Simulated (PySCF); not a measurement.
# r2SCAN/STO-3G run of N2 (SMILES N#N)

Aim: the energy change on altering one bond length of N2 at r2SCAN/STO-3G, from 2 runs. The job is set up through a Python script.

The results are computed with PySCF 2.14.0.

15 further runs of the same task are left out: 6 that didn't finish, 9 set aside as unsound or not needed.

## 1. Starting point

N2 has 2 atoms, charge 0, and is taken as a singlet. SMILES: `N#N`. The shape is that of a PBE0-D4/def2-TZVP optimisation.

Bond lengths: N1–N2 1.090 Å.

## 2. A single-point energy at r2SCAN/STO-3G

The input, geometry.xyz:

```xyz
2
N2
N      0.465500    -0.150300     0.239800
N     -0.465500     0.150300    -0.239800
```

The input, run.py:

```python
from pyscf import gto, dft

mol = gto.Mole()
mol.atom = 'geometry.xyz'
mol.basis = 'sto-3g'
mol.verbose = 3
mol.spin = 0
mol.max_memory = 1860
mol.build()

mf = dft.RKS(mol)
mf.xc = 'r2scan'
mf.grids.level = 5
mf.conv_tol = 1e-10
mf.kernel()
if not mf.converged:
    mf = mf.newton().run(mf.mo_coeff, mf.mo_occ)

energy = mf.e_tot
print('Final energy', energy)
```

Launch:

```bash
OMP_NUM_THREADS=1 python run.py
```

Log:

```text
converged SCF energy = -108.003597365242
Final energy -108.00359736524176
```

Wall time 1.1 s (1 thread of Arm Neoverse V1, shared host); peak memory 0.15 GiB.

## 3. The distorted shape

The input, geometry.xyz:

```xyz
2
N2
N      0.651726    -0.210428     0.335733
N     -0.465500     0.150300    -0.239800
```

The input, input.py:

```python
from pyscf import gto, dft

mol = gto.M(
    atom='geometry.xyz',
    charge=0,
    spin=0,
    verbose=3,
    basis='sto-3g',
    max_memory=1860,
)

mf = dft.RKS(mol, xc='r2scan')
mf.conv_tol = 1e-10
mf.grids.level = 5
mf.kernel()
if not mf.converged:
    mf = mf.newton().run(mf.mo_coeff, mf.mo_occ)

e_tot = mf.e_tot
print('Final energy', e_tot)
```

Launch:

```bash
OMP_NUM_THREADS=1 python input.py
```

Log:

```text
converged SCF energy = -108.001093390485
Final energy -108.00109339048454
```

Wall time 1.2 s (1 thread of Arm Neoverse V1, shared host); peak memory 0.15 GiB.

## 4. What came out

Level: r2SCAN/STO-3G.

| quantity | value |
| --- | --- |
| first shape: total energy | -108.00360 Eh |
| first shape: dipole moment | 0.00 D |
| first shape: HOMO energy | -8.33 eV |
| first shape: LUMO energy | 0.58 eV |
| first shape: HOMO–LUMO gap | 8.90 eV |
| distorted shape: total energy | -108.00109 Eh |
| distorted shape: dipole moment | 0.00 D |
| distorted shape: HOMO energy | -7.56 eV |
| distorted shape: LUMO energy | -0.95 eV |
| distorted shape: HOMO–LUMO gap | 6.61 eV |
| energy change with the N1–N2 bond stretched from 1.090 to 1.308 Å | 0.068 eV |

In words: With the N1–N2 bond stretched from 1.090 to 1.308 Å the energy rises by 0.07 eV (1.6 kcal/mol). The first shape isn't relaxed at this level, so the change isn't measured from a minimum. The minimal basis adds a large error of its own.
